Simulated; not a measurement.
Job for the program: R-r2SCAN/def2-TZVPPD on C2H2 (SMILES C#C) with ghost functions. Files ending in .json are basis or fitting sets from the Basis Set Exchange.

Input:
```yaml
crystal:
  periodic: [false, false, false]
  atoms:
    - {symbol: C, position_ang: [-0.13296582, -0.10574667, 0.11218648]}
    - {symbol: C, position_ang: [0.35732020, 0.38157968, -0.86583565]}
    - {symbol: H, position_ang: [-0.55975168, -0.53367843, 0.98988141]}
    - {symbol: H, position_ang: [0.78737977, 0.81099856, -1.73748790]}
basis:
  gaussian:
    orbitals: def2-TZVPPD.json
    ghost_atoms:
      - {symbol: C, position_ang: [0.62799140, -0.06298572, 3.63866271]}
      - {symbol: F, position_ang: [-0.47858182, -0.78748855, 3.19062581]}
      - {symbol: H, position_ang: [1.11101951, 0.39947804, 2.77786116]}
      - {symbol: H, position_ang: [0.28125125, 0.69959983, 4.33577623]}
      - {symbol: H, position_ang: [1.31218989, -0.75088264, 4.13504854]}
hamiltonian:
  xc: {name: r2SCAN}
scf: {lower_state_search: off}
```

Output:

```
WARN dft: RAYON_NUM_THREADS=1 ignored (pool sized by the plan → 1); use --threads N
Functional definition: r2SCAN
these checks for a lower state are left out or cut short: stability, starts, cluster_reference, orbital_swaps, neighbouring_geometries, increment
integrals: 0.11 GiB planned
970 factors; their error is unknown
mean field: 0.97 GiB planned
mean field evaluation 1: about -2098.6179 eV, gradient 4.6e1 eV
mean field evaluation 2: about -2097.0715 eV, gradient 5.1e1 eV
mean field evaluation 4: about -2103.6478 eV, gradient 1.0e0 eV
mean field evaluation 8: about -2103.6382 eV, gradient 3.1e-2 eV
mean field -2103.63825108 eV, -77.3072798300 hartree, gradient 3.8e-6 eV, S^2 0.000000; 0 other end points of the search recorded, 0 dependent functions left out
reference -2103.63826144 eV, -77.3072802105 hartree; 7, 7 occupied and 229, 229 virtual orbitals, 970 factors
Total energy: -2103.63826144 eV, -77.3072802105 hartree
Checks for a lower state left out: stability, starts, cluster_reference, orbital_swaps, neighbouring_geometries, increment
```

The run converged.

Cost: about 4 core-seconds (a rough figure).
